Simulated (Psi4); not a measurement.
# SiH3 (silyl radical): levels of theory compared

Aim: a comparison of 6 runs (UHF/6-311G**, U-r2SCAN/def2-TZVP, USOS-MP2/def2-SVP, EOM-CCSD/6-31+G**, ROCISD/pcseg-1, UCCSD/6-311G**) of SiH3 (silyl radical). 

Program for the calculation: Psi4 1.11.

## 1. The structure to begin with

SiH3: 4 atoms, total charge 0, spin state doublet. SMILES: `[SiH3]`. Geometry: relaxed at GFN2-xTB.

Bond lengths: Si1–H2 1.449 Å, Si1–H3 1.449 Å, Si1–H4 1.448 Å. Angles: H2–Si1–H3 115.4°, H2–Si1–H4 115.4°, H3–Si1–H4 115.3°.

## 2. Energy and forces at UHF/6-311G(d,p) (run 1)

The input, calc.py:

```python
import psi4

psi4.set_memory('1600 MB')
psi4.set_num_threads(1)
psi4.core.set_output_file('output.dat', False)

geom = psi4.geometry("""
0 2
Si     0.206560    -0.018900    -0.115090
H      0.587110     0.661780     1.105640
H     -0.194960    -1.401590     0.043390
H     -0.598710     0.758710    -1.033940
units angstrom
symmetry c1
no_reorient
no_com
""")

psi4.set_options({
    'reference': 'uhf',
    'puream': True,
    'e_convergence': 1e-09,
    'd_convergence': 1e-08,
    'scf_type': 'pk',
    'maxiter': 200,
})

result, w = psi4.gradient('hf/6-311G**', molecule=geom, return_wfn=True)
print('gradient / Eh bohr^-1')
print(result.np.round(6))
print(f'energy = {w.energy():.10f} Eh')
```

Launch:

```
$ python calc.py
```

output.dat:

```text
[...]
  Running in c1 symmetry.
[...]
  Nuclear repulsion =   15.992868637046456
[...]
  Multiplicity = 2
[...]
  Nalpha       = 9
  Nbeta        = 8
[...]
    Number of basis functions: 44
[...]
   @UHF iter   1:  -290.60810827656707   -4.77317e-01   4.12749e-03 DIIS/ADIIS
[...]
   @UHF iter  12:  -290.62917579741963   -5.68434e-13   1.90824e-09 DIIS
[...]
   @S^2 Observed:                7.565903422E-01
[...]
  @UHF Final Energy:  -290.62917579741963
   => Energetics <=
    Nuclear Repulsion Energy =             15.9928686370464561
    One-Electron Energy =                -434.3133724435857630
    Two-Electron Energy =                 127.6913280091196725
    Total Energy =                       -290.6291757974196344
  UHF NO Occupations:
  HONO-2 :    7  A 1.9995933
  HONO-1 :    8  A 1.9975183
[...]
  -Total Gradient:
     Atom            X                  Y                   Z
    ------   -----------------  -----------------  -----------------
       1       -0.018523722756     0.001734120796     0.010285607013
       2        0.002255131761    -0.004442751155    -0.009811499144
       3        0.006890971769     0.007853730217    -0.003516176856
       4        0.009377619226    -0.005145099859     0.003042068987
[...]
```

On the terminal:

```text
gradient / Eh bohr^-1
[[-0.018524  0.001734  0.010286]
 [ 0.002255 -0.004443 -0.009811]
 [ 0.006891  0.007854 -0.003516]
 [ 0.009378 -0.005145  0.003042]]
energy = -290.6291757974 Eh
```

Run time: 2.6 s. Hardware: 1 thread of Intel Xeon Platinum 8259CL at 2.50GHz (Skylake/Cascade Lake), shared host; peak memory 0.2 GiB.

## 3. Energy and forces at U-r2SCAN/def2-TZVP (run 2)

The input, h3si.in:

```
memory 1600 MB

molecule geom {
  0 2
  Si
  H 1 r2
  H 1 r3 2 a3
  H 1 r4 3 a4 2 d4

  r2 = 1.44856
  r3 = 1.448505
  a3 = 115.41497
  r4 = 1.448248
  a4 = 115.32937
  d4 = -138.56431
  units angstrom
  symmetry c1
}

set globals {
  basis                def2-TZVP
  reference            uks
  puream               true
  e_convergence        1e-09
  d_convergence        1e-08
  scf_type             pk
  dft_radial_points    99
  dft_spherical_points 590
  maxiter              200
}

gradient("r2scan")
```

Launch:

```
$ psi4 -i h3si.in -o h3si.out -n 1
```

h3si.out:

```text
[...]
  Running in c1 symmetry.
[...]
  Nuclear repulsion =   15.992866709960412
[...]
  Multiplicity = 2
[...]
  Nalpha       = 9
  Nbeta        = 8
[...]
    Number of basis functions: 55
[...]
   @UKS iter   1:  -291.15759448915526   -2.78786e-01   6.06834e-03 ADIIS/DIIS
[...]
   @UKS iter  10:  -291.20447345541186   -7.04858e-12   3.42742e-09 DIIS
[...]
   @S^2 Observed:                7.567796857E-01
[...]
  @UKS Final Energy:  -291.20447345541186
   => Energetics <=
    Nuclear Repulsion Energy =             15.9928667099604116
    One-Electron Energy =                -434.5285842070246645
    Two-Electron Energy =                 149.3086510734373746
    DFT Exchange-Correlation Energy =     -21.9774070317850168
    Empirical Dispersion Energy =           0.0000000000000000
    VV10 Nonlocal Energy =                  0.0000000000000000
    Total Energy =                       -291.2044734554118577
[...]
  -Total Gradient:
     Atom            X                  Y                   Z
    ------   -----------------  -----------------  -----------------
       1        0.014590170262     0.005457710523     0.003455271681
       2       -0.002574903685    -0.001001783519    -0.011712801947
       3       -0.002558874345    -0.011040283308     0.004118637876
       4       -0.009284993535     0.006647790604     0.004182284149
[...]
```

It took 28 s on 1 thread of Intel Xeon Platinum 8259CL at 2.50GHz (Skylake/Cascade Lake), shared host; peak memory 1.1 GiB.

Runs 3 to 5 aren't shown in full; the table further down has their settings and results.

## 4. A single-point energy at UCCSD/6-311G(d,p) (sfX2C) (run 6)

The input, job.inp:

```
memory 1.6 GB

molecule mol {
  0 2
  Si     0.206560    -0.018900    -0.115090
  H      0.587110     0.661780     1.105640
  H     -0.194960    -1.401590     0.043390
  H     -0.598710     0.758710    -1.033940
  no_reorient
  no_com
}

set basis 6-311G**
set reference uhf
set scf_type pk
set freeze_core true
set guess sadno
set maxiter 80
set relativistic x2c

energy("ccsd")
print_variables()
```

Launch:

```
$ psi4 -i job.inp -o job.out -n 1
```

job.out:

```text
[...]
  Running in c1 symmetry.
[...]
  Nuclear repulsion =   15.992868637046456
[...]
  Multiplicity = 2
[...]
  Nalpha       = 9
  Nbeta        = 8
[...]
    Number of basis functions: 44
[...]
    WARNING: The X2C and Dirac Hamiltonians have substatially different eigenvalues!
             This is probably caused by the recontraction of the basis set.
[...]
   @UHF iter   1:  -290.79567209441194   -2.90796e+02   4.17684e-02 ADIIS/DIIS
[...]
   @UHF iter  12:  -291.18930839822821   -3.24007e-12   8.28391e-09 DIIS
[...]
   @S^2 Observed:                7.565341480E-01
[...]
  @UHF Final Energy:  -291.18930839822821
   => Energetics <=
    Nuclear Repulsion Energy =             15.9928686370464561
    One-Electron Energy =                -435.1211378089826098
    Two-Electron Energy =                 127.9389607737079473
    Total Energy =                       -291.1893083982282064
  UHF NO Occupations:
  HONO-2 :    7  A 1.9996004
  HONO-1 :    8  A 1.9975322
[...]
 Multipole Moments:
 ------------------------------------------------------------------------------------
     Multipole            Electronic (a.u.)      Nuclear  (a.u.)        Total (a.u.)
 ------------------------------------------------------------------------------------
 L = 1.  Multiply by 2.5417464519 to convert [e a0] to [Debye]
 Dipole X            :         -5.0813607            5.0744438           -0.0069170
 Dipole Y            :          0.4649679           -0.4643057            0.0006622
 Dipole Z            :          2.8316950           -2.8273515            0.0043434
 Magnitude           :                                                    0.0081944
[...]
      * MP2 total energy                      = -291.285864622829479
[...]
      * CCSD total energy                     = -291.310435107586954
[...]
```

Run time: 6.3 s. Hardware: 1 thread of Intel Xeon Platinum 8259CL at 2.50GHz (Skylake/Cascade Lake), shared host; peak memory 0.22 GiB.

## 5. Overview of the runs

```
run                                                            level      task  integrals  integral approximation  energy (Eh)  HOMO energy (eV)  LUMO energy (eV)   ⟨S²⟩  wall time
  1                                                     UHF/6-311G**  gradient         pk                    none  -290.629176             -8.55              1.28  0.757      2.6 s
  2                                               U-r2SCAN/def2-TZVP  gradient         pk                    none  -291.204473             -5.32             -2.60  0.757       28 s
  3                              USOS-MP2/def2-SVP (density fitting)    energy    disk_df       program's default  -290.637963             -8.61              1.71  0.756      2.4 s
  4  EOM-CCSD/6-31+G** (Cholesky decomposition, Cartesian functions)   excited         cd                Cholesky  -290.720519             -8.55              0.91  0.756      6.9 s
  5                                                   ROCISD/pcseg-1    energy         pk                    none  -290.706319                 –                 –      –      3.3 s
  6                                           UCCSD/6-311G** (sfX2C)    energy         pk                    none  -291.310435             -8.55              1.28  0.757      6.3 s
```

## 6. Outcome

| quantity | value |
| --- | --- |
| run 6: total energy | -291.31044 Eh |
| run 6: HOMO energy (Hartree–Fock orbitals) (highest over α and β) | -8.55 eV |
| run 6: LUMO energy (Hartree–Fock orbitals) (lowest over α and β) | 1.28 eV |
| run 6: correlation energy (5 core orbitals frozen) | -121.1 mEh |
| run 6: ⟨S²⟩ of the reference determinant | 0.757 |
| run 6: T1 diagnostic | 0.015 |

**Reading.** Some runs of one species differ in core potentials or relativity; totals across that change don't compare. All runs together took 49 s, the longest 28 s.
